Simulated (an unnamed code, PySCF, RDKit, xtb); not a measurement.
# Solving C3H2F+, step by step, part 2 of 2

Task: start from the formula C3H2F+ (charge +1), draw up candidate structures, narrow them down in stages, and characterise the one that lies lowest at 298.15 K.

xtb, the unnamed code and PySCF; isolated molecules. The steps go on from the part before.

## (12) Density, orbitals and dipole (PBE0/def2-TZVPD)

Input file input.yaml:

```yaml
crystal:
  periodic: [false, false, false]
  atoms:
    - symbol: C
      position_ang: [-0.933895, 0.867372, -1.902237]
    - symbol: C
      position_ang: [-0.204304, -0.281611, -1.805321]
    - symbol: C
      position_ang: [-0.409713, 0.510025, -0.694182]
    - symbol: F
      position_ang: [-1.608766, 1.678189, -2.604776]
    - symbol: H
      position_ang: [0.240498, -1.178768, -2.224290]
    - symbol: H
      position_ang: [-0.238390, 0.666915, 0.366152]
basis:
  gaussian:
    orbitals: def2-TZVPD
output: {forces: true, orbitals: {seedname: orbitals}}
hamiltonian:
  xc: {name: PBE0}
total_charge: 1
```

Started as:

```bash
$ dft run input.yaml --threads 1 --pin off --max-ram 2610MiB --events-out events.jsonl --progress --plain --runs-dir runs
```

The log of the run, shortened:

```text
Warning: RAYON_NUM_THREADS=1 ignored (pool sized by the plan → 1); use --threads N
Functional definition: PBE0
  name "PBE0"
[...]
821 factors; their error is unknown
[...]
mean field -5845.19153976 eV, -214.8068270732 hartree, gradient 8.5e-6 eV, S^2 0.000000; 0 other end points of the search recorded, 0 dependent functions left out
[...]
reference -5845.19156738 eV, -214.8068280881 hartree; 14, 14 occupied and 155, 155 virtual orbitals, 821 factors
Total energy: -5845.19156738 eV, -214.8068280881 hartree
Atom 0 at    -0.933895     0.867372    -1.902237 Å, force    -0.057441     0.069023    -0.060662 eV/Å
Atom 1 at    -0.204304    -0.281611    -1.805321 Å, force    -0.281438     0.552314     0.229066 eV/Å
Atom 2 at    -0.409713     0.510025    -0.694182 Å, force    -0.119802    -0.070371    -0.646083 eV/Å
Atom 3 at    -1.608766     1.678189    -2.604776 Å, force     0.494888    -0.594548     0.515557 eV/Å
Atom 4 at     0.240498    -1.178768    -2.224290 Å, force    -0.025642     0.050944     0.021779 eV/Å
Atom 5 at    -0.238390     0.666915     0.366152 Å, force    -0.010566    -0.007362    -0.059656 eV/Å
Dipole moment:     0.410569    -0.493277     0.427384 e Å
```

Run time: 6.3 s. Hardware: 1 thread of Intel Xeon Platinum 8259CL at 2.50GHz (Skylake/Cascade Lake), shared host.

## (13) Frequencies after a tight-binding relaxation (GFN2-xTB)

Input file start.xyz:

```xyz
6
c415a
C     -0.933895     0.867372    -1.902237
C     -0.204304    -0.281611    -1.805321
C     -0.409713     0.510025    -0.694182
F     -1.608766     1.678189    -2.604776
H      0.240498    -1.178768    -2.224290
H     -0.238390     0.666915     0.366152
```

Started as:

```bash
$ xtb start.xyz --gfn 2 --ohess tight --chrg 1
```

The log of the run, shortened:

```text
* xtb version 6.7.1
[...]
          :  # basis functions                  18          :
[...]
          :  # electrons                        20          :
[...]
          :  Hamiltonian                  GFN2-xTB          :
[...]
          :  net charge                          1          :
          :  unpaired electrons                  0          :
[...]
   *** convergence criteria satisfied after 9 iterations ***
[...]
   *** GEOMETRY OPTIMIZATION CONVERGED AFTER 10 ITERATIONS ***
[...]
   *** convergence criteria satisfied after 3 iterations ***
[...]
         ::                     SUMMARY                     ::
         :::::::::::::::::::::::::::::::::::::::::::::::::::::
         :: total energy             -11.547175529708 Eh    ::
         :: gradient norm              0.000131554229 Eh/a0 ::
         :: HOMO-LUMO gap              4.448303430116 eV    ::
         ::.................................................::
         :: SCC energy               -11.712027948501 Eh    ::
         :: -> isotropic ES            0.148698826960 Eh    ::
         :: -> anisotropic ES         -0.014876600442 Eh    ::
         :: -> anisotropic XC          0.007465046579 Eh    ::
         :: -> dispersion             -0.001696198355 Eh    ::
         :: repulsion energy           0.164852418793 Eh    ::
         :: add. restraining           0.000000000000 Eh    ::
         :: total charge               1.000000000000 e     ::
         :::::::::::::::::::::::::::::::::::::::::::::::::::::
[...]
        10        2.0000           -0.7339207             -19.9710 (HOMO)
        11                         -0.5704485             -15.5227 (LUMO)
[...]
     #   Z          covCN         q      C6AA      α(0)
     1   6 C        2.746     0.325    21.485     7.590
     2   6 C        2.887     0.079    26.238     8.398
     3   6 C        2.887     0.079    26.238     8.398
     4   9 F        0.785     0.040     9.031     3.550
     5   1 H        0.926     0.239     0.922     1.501
     6   1 H        0.926     0.239     0.922     1.501
[...]
          | TOTAL ENERGY              -11.547175529708 Eh   |
          | TOTAL ENTHALPY            -11.506305718071 Eh   |
          | TOTAL FREE ENERGY         -11.535900106608 Eh   |
          | GRADIENT NORM               0.000131556707 Eh/α |
[...]
```

## (14) Electronic excitations (TD-PBE0/def2-SVPD)

An in-house driver calls PySCF's response routines at TD-PBE0/def2-SVPD; it has no typed input.

The log of the run:

```text
coarse grid: 5584 points
cycle   1  E = -214.5008096951  dE =  1.129e+00  |g| = 4.060e-01  |ddm| = 3.490e+00
cycle   2  E = -214.4853306596  dE =  1.548e-02  |g| = 5.422e-01  |ddm| = 8.107e-01
cycle   3  E = -214.5376146566  dE = -5.228e-02  |g| = 7.676e-02  |ddm| = 5.115e-01
cycle   4  E = -214.5384263722  dE = -8.117e-04  |g| = 2.065e-02  |ddm| = 9.382e-02
cycle   5  E = -214.5384960575  dE = -6.969e-05  |g| = 1.025e-02  |ddm| = 3.294e-02
cycle   6  E = -214.5385211882  dE = -2.513e-05  |g| = 1.586e-03  |ddm| = 1.421e-02
cycle   7  E = -214.5385218086  dE = -6.203e-07  |g| = 1.314e-04  |ddm| = 2.234e-03
final grid: 55976 points
cycle   8  E = -214.5685319018  dE = -1.079e-05  |g| = 3.228e-03  |ddm| = 3.309e-02
cycle   9  E = -214.5685313609  dE =  5.409e-07  |g| = 3.867e-03  |ddm| = 1.053e-02
cycle  10  E = -214.5685344615  dE = -3.101e-06  |g| = 8.414e-04  |ddm| = 4.203e-03
cycle  11  E = -214.5685345838  dE = -1.223e-07  |g| = 3.064e-05  |ddm| = 8.461e-04
cycle  12  E = -214.5685345840  dE = -1.822e-10  |g| = 9.314e-06  |ddm| = 9.175e-05
converged SCF energy = -214.5685345840

Static polarisability (au): isotropic 25.188, principal 17.200 27.436 30.927

Singlet excitations
state   eV       nm        f      main configurations
  1   7.0095    176.9   0.00002   H->L 0.99
  2   7.4687    166.0   0.00000   H->L+1 0.93
  3   8.0284    154.4   0.00000   H-2->L 0.93
  4   8.9644    138.3   0.11702   H-1->L 0.94
  5   9.2582    133.9   0.00118   H-2->L+1 0.99
  6   9.5696    129.6   0.15751   H-1->L+1 0.89
  7  10.6064    116.9   0.00393   H->L+2 0.97
  8  11.2988    109.7   0.03027   H-1->L+2 0.94

Triplet excitations (Tamm-Dancoff, eV): 6.3426 6.4562 6.9763
```

The roots found:

| excited state | energy (eV) | strength |
| --- | --- | --- |
| 1 | 7.010 | 0.0000 |
| 2 | 7.469 | 0.0000 |
| 3 | 8.028 | 0.0000 |
| 4 | 8.964 | 0.1170 |
| 5 | 9.258 | 0.0012 |
| 6 | 9.570 | 0.1575 |
| 7 | 10.606 | 0.0039 |
| 8 | 11.299 | 0.0303 |

## (15) NMR shieldings (GIAO PBE0/pcSseg-1)

An in-house driver calls PySCF's response routines at GIAO PBE0/pcSseg-1; it has no typed input.

The log of the run:

```text
coarse grid: 5584 points
cycle   1  E = -214.6282944865  dE =  1.157e+00  |g| = 4.213e-01  |ddm| = 2.194e+00
cycle   2  E = -214.6069136457  dE =  2.138e-02  |g| = 5.911e-01  |ddm| = 6.988e-01
cycle   3  E = -214.6649604341  dE = -5.805e-02  |g| = 7.514e-02  |ddm| = 3.720e-01
cycle   4  E = -214.6656167167  dE = -6.563e-04  |g| = 2.345e-02  |ddm| = 6.096e-02
cycle   5  E = -214.6657092073  dE = -9.249e-05  |g| = 1.022e-02  |ddm| = 2.804e-02
cycle   6  E = -214.6657336995  dE = -2.449e-05  |g| = 1.569e-03  |ddm| = 9.083e-03
cycle   7  E = -214.6657342844  dE = -5.849e-07  |g| = 1.690e-04  |ddm| = 1.309e-03
final grid: 55976 points
cycle   8  E = -214.6954255884  dE = -1.318e-05  |g| = 3.377e-03  |ddm| = 1.854e-02
cycle   9  E = -214.6954253668  dE =  2.215e-07  |g| = 3.824e-03  |ddm| = 4.833e-03
cycle  10  E = -214.6954283339  dE = -2.967e-06  |g| = 9.771e-04  |ddm| = 2.897e-03
cycle  11  E = -214.6954284766  dE = -1.427e-07  |g| = 4.571e-05  |ddm| = 7.381e-04
cycle  12  E = -214.6954284769  dE = -3.475e-10  |g| = 1.036e-05  |ddm| = 3.716e-05
converged SCF energy = -214.6954284769

GIAO shielding tensors (ppm)
atom      isotropic    diamagn.    paramagn.     s11        s22        s33       span
  0 C        3.079     261.173    -258.094    -50.463    -43.601    103.301    153.764
  1 C       15.651     252.234    -236.583   -124.182    -16.170    187.305    311.487
  2 C       15.654     242.085    -226.432   -124.183    -16.153    187.297    311.480
  3 F      217.506     464.098    -246.592    -24.783    151.210    526.091    550.874
  4 H       21.737      26.953      -5.215     21.134     21.466     22.612      1.477
  5 H       21.738      25.851      -4.113     21.135     21.466     22.612      1.476
```

Isotropic shieldings, averaged over atoms that the bond graph makes equivalent (absolute, not shifts):

| atoms | shielding (ppm) |
| --- | --- |
| C1 | 3.1 |
| C2, C3 | 15.7 |
| F4 | 217.5 |
| H5, H6 | 21.74 |

## (16) One electron fewer at the same geometry (PBE0/def2-TZVPD)

input.yaml: that of step 12 with these lines changed.

```diff
@@ -18,5 +18,7 @@
     orbitals: def2-TZVPD
-output: {forces: true, orbitals: {seedname: orbitals}}
+total_charge: 2
+magnetization:
+  spin_polarized: true
+  initial_magnetization: 1
 hamiltonian:
   xc: {name: PBE0}
-total_charge: 1
```

Started as:

```bash
$ dft run input.yaml --threads 1 --pin off --max-ram 2610MiB --events-out events.jsonl --progress --plain --runs-dir runs
```

The log of the run:

```text
Warning: RAYON_NUM_THREADS=1 ignored (pool sized by the plan → 1); use --threads N
[... 2 set-up lines as earlier in the session ...]
  parameter a = 0.25
  parameter kappa = 0.804
  parameter beta = 0.06672455060314922
  exchange = (1 - a)*pbe_x(kappa = kappa, mu = beta*pi^2/3) + a*exact_x
  correlation = pbe_c(beta = beta)
821 factors; their error is unknown
mean field evaluation 1: about -5812.7796 eV, gradient 6.0e1 eV
mean field evaluation 2: about -5783.6276 eV, gradient 1.1e2 eV
mean field evaluation 4: about -5825.0075 eV, gradient 5.7e0 eV
mean field evaluation 8: about -5825.1468 eV, gradient 1.1e-1 eV
mean field evaluation 16: about -5825.1506 eV, gradient 6.4e-3 eV
mean field evaluation 32: about -5825.0288 eV, gradient 9.6e-1 eV
mean field -5825.15060901 eV, -214.0703364523 hartree, gradient 4.2e-6 eV, S^2 0.753832; 4 other end points of the search recorded, 0 dependent functions left out
reference -5825.15063214 eV, -214.0703373022 hartree; 14, 13 occupied and 155, 156 virtual orbitals, 821 factors
Total energy: -5825.15063214 eV, -214.0703373022 hartree
```

Run time: 12 s. Hardware: 1 thread of Intel Xeon Platinum 8259CL at 2.50GHz (Skylake/Cascade Lake), shared host.

Difference from the parent: 20.04 eV.

## (17) One electron more at the same geometry (PBE0/def2-TZVPD)

input.yaml: that of step 16 with these lines changed.

```diff
@@ -1 +1,4 @@
+basis:
+  gaussian:
+    orbitals: def2-TZVPD
 crystal:
@@ -15,6 +18,2 @@
       position_ang: [-0.238390, 0.666915, 0.366152]
-basis:
-  gaussian:
-    orbitals: def2-TZVPD
-total_charge: 2
 magnetization:
@@ -24 +23,3 @@
   xc: {name: PBE0}
+scf:
+  lower_state_search: "off"
```

Started as:

```bash
$ dft run input.yaml --threads 1 --pin off --max-ram 2610MiB --events-out events.jsonl --progress --plain --runs-dir runs
```

The log of the run, shortened:

```text
Warning: RAYON_NUM_THREADS=1 ignored (pool sized by the plan → 1); use --threads N
[... 2 set-up lines as earlier in the session ...]
[...]
821 factors; their error is unknown
[...]
mean field -5851.01104979 eV, -215.0206901221 hartree, gradient 4.4e-6 eV, S^2 0.772757; 0 other end points of the search recorded, 0 dependent functions left out
reference -5851.01108193 eV, -215.0206913031 hartree; 15, 14 occupied and 154, 155 virtual orbitals, 821 factors
Total energy: -5851.01108193 eV, -215.0206913031 hartree
Checks for a lower state left out: stability, starts, cluster_reference, orbital_swaps, neighbouring_geometries, increment
```

It took 5.1 s on 1 thread of Intel Xeon Platinum 8259CL at 2.50GHz (Skylake/Cascade Lake), shared host.

Parent less the species with the added electron: 5.82 eV.

## (18) The triplet at the same geometry (PBE0/def2-TZVPD)

input.yaml: that of step 17 with these lines changed.

```diff
@@ -1,4 +1 @@
-basis:
-  gaussian:
-    orbitals: def2-TZVPD
 crystal:
@@ -18,8 +15,6 @@
       position_ang: [-0.238390, 0.666915, 0.366152]
-magnetization:
-  spin_polarized: true
-  initial_magnetization: 1
-hamiltonian:
-  xc: {name: PBE0}
-scf:
-  lower_state_search: "off"
+basis:
+  gaussian: {orbitals: def2-TZVPD}
+total_charge: 1
+magnetization: {spin_polarized: true, initial_magnetization: 2}
+hamiltonian: {xc: pbe0}
```

Started as:

```bash
$ dft run input.yaml --threads 1 --pin off --max-ram 2610MiB --events-out events.jsonl --progress --plain --runs-dir runs
```

The log of the run, shortened:

```text
Warning: RAYON_NUM_THREADS=1 ignored (pool sized by the plan → 1); use --threads N
[... 7 set-up lines as earlier in the session ...]
821 factors; their error is unknown
mean field evaluation 1: about -5831.9356 eV, gradient 4.1e1 eV
mean field evaluation 2: about -5833.1009 eV, gradient 3.7e1 eV
mean field evaluation 4: about -5838.7273 eV, gradient 2.7e0 eV
mean field evaluation 8: about -5838.7657 eV, gradient 2.0e-1 eV
mean field evaluation 16: about -5838.7780 eV, gradient 1.3e-3 eV
mean field evaluation 32: about -5838.8284 eV, gradient 5.1e-3 eV
mean field evaluation 64: about -5838.8097 eV, gradient 1.9e0 eV
mean field -5838.82843791 eV, -214.5729873931 hartree, gradient 2.0e-6 eV, S^2 2.015305; 6 other end points of the search recorded, 0 dependent functions left out
reference -5838.82846599 eV, -214.5729884252 hartree; 15, 13 occupied and 154, 156 virtual orbitals, 821 factors
Total energy: -5838.82846599 eV, -214.5729884252 hartree
```

Run time: 64 s. Hardware: 1 thread of Intel Xeon Platinum 8259CL at 2.50GHz (Skylake/Cascade Lake), shared host.

It lies 6.36 eV above the singlet.

## (19) Stability of the closed-shell solution (PBE0/def2-SVP)

Input file job.py:

```python
# Fc1c[cH+]1
from pyscf import gto, dft

system = gto.Mole()
system.atom = '''
C   -0.933895   0.867372  -1.902237
C   -0.204304  -0.281611  -1.805321
C   -0.409713   0.510025  -0.694182
F   -1.608766   1.678189  -2.604776
H    0.240498  -1.178768  -2.224290
H   -0.238390   0.666915   0.366152
'''
system.charge = 1
system.verbose = 3
system.basis = 'def2-svp'
system.spin = 0
system.max_memory = 1860
system.build()

myscf = dft.RKS(system, xc='pbe0')
myscf = myscf.density_fit(auxbasis='def2-universal-jkfit')
myscf.grids.level = 3
myscf.max_cycle = 100
myscf.kernel()
if not myscf.converged:
    myscf = myscf.newton().run(myscf.mo_coeff, myscf.mo_occ)

etot = myscf.e_tot
print('Final energy', etot)
mo_i, mo_e, stable_i, stable_e = myscf.stability(internal=True, external=True, return_status=True)
print('stable: internal', stable_i, 'external', stable_e)
```

Started as:

```bash
$ OMP_NUM_THREADS=1 python job.py
```

The log of the run:

```text
converged SCF energy = -214.559471269891
Final energy -214.55947126989122
<class 'pyscf.df.df_jk.DFRKS'> wavefunction is stable in the internal stability analysis
<class 'pyscf.df.df_jk.DFRKS'> wavefunction is stable in the real -> complex stability analysis
<class 'pyscf.df.df_jk.DFRKS'> wavefunction is stable in the RHF/RKS -> UHF/UKS stability analysis
stable: internal True external True
```

## (20) Results

What follows sums up all 2 parts.

| quantity | value |
| --- | --- |
| lowest structure found | Fc1c[cH+]1, singlet, C2v |
| next finalist | [CH+]=C=CF, singlet, 14.8 kcal/mol higher in G |
| share at equilibrium, among the finalists | 100.0 % |
| funnel | 22 starts, 10 minima at GFN2-xTB, 6 screening runs, 3 relaxed, 2 ranked |
| harmonic wavenumbers, lowest and highest (B3LYP/6-31G*) | 478 and 3300 cm⁻¹ |
| rotational constants, same geometry | 1.013, 0.2444, 0.1969 cm⁻¹ |
| HOMO energy (PBE0/def2-TZVPD) | -17.21 eV |
| LUMO energy (PBE0/def2-TZVPD) | -8.20 eV |
| HOMO–LUMO gap (PBE0/def2-TZVPD) | 9.00 eV |
| lowest excitation (TD-PBE0/def2-SVPD) | 7.01 eV (f = 0.000) |
| strongest of the states computed, same level | 9.57 eV (f = 0.158) |
| lowest triplet excitation, same level, Tamm-Dancoff | 6.34 eV |
| vertical ionisation energy | 20.04 eV |
| vertical recombination energy (electron added) | 5.82 eV |
| vertical triplet less singlet | +6.36 eV |

In words: The lowest structure found is `Fc1c[cH+]1`. The margin of 14.8 kcal/mol over the next finalist is beyond the usual error of the last level; it says nothing of structures that weren't ranked. GFN2-xTB, HF/STO-3G, r2SCAN-D4/def2-SVP, B3LYP/6-31G*, HF/def2-TZVPP and MP2/def2-TZVPP already put its bonding pattern lowest among the structures in one piece. A large T1 diagnostic among the finalists warns that one reference determinant may not suffice. It concerns: the finalist [CH+]=C=CF (singlet). The search is not exhaustive (a finite list of starts, one conformer a finalist), so a lower isomer can't be ruled out. Patterns outside the rules of the enumeration were met only by chance.
